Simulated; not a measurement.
Input:

Input:
```yaml
crystal:
  periodic: [false, false, false]
  atoms:
    - {symbol: C, position_ang: [0.06772882, 1.33677652, -0.58076859]}
    - {symbol: S, position_ang: [-0.20351480, 0.11041718, 0.56938539]}
    - {symbol: C, position_ang: [0.24338008, -1.37270681, -0.36653509]}
    - {symbol: H, position_ang: [0.55259827, 1.12781644, -1.52160068]}
    - {symbol: H, position_ang: [-0.15162162, 2.35061391, -0.28599237]}
    - {symbol: H, position_ang: [0.11271911, -2.22427414, 0.29855508]}
    - {symbol: H, position_ang: [-0.40799579, -1.48486538, -1.23221886]}
    - {symbol: H, position_ang: [1.28388336, -1.32038413, -0.68508729]}
basis:
  gaussian:
    orbitals: def2-TZVPD
hamiltonian:
  xc: {name: PBE-QIDH}
magnetization: {spin_polarized: true, initial_magnetization: 1}
correlation: {electrons: outside_noble_gas}
```

Problem. What final total energy does it print?

Solution. -477.05501 Eh (PBE-QIDH/def2-TZVPD). The basis has 165 functions.
